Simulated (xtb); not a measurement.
xtb input:

```bash
xtb mol.xyz --gfnff --opt tight --chrg 0 --uhf 1
```
mol.xyz:
```
7

C     -0.02065591    -0.69117402     0.00191644
C      0.00318902     0.79171158    -0.00228017
H      0.99466639    -1.11708979     0.00736434
H     -0.52510368    -1.08729619     0.88639995
H     -0.51775387    -1.09242584    -0.88441419
H      0.07265744     1.34947244     0.92131550
H      0.08033507     1.34411399    -0.92848321
```

Q: Predict the final energy.

A: -0.95328 Eh (GFN-FF).
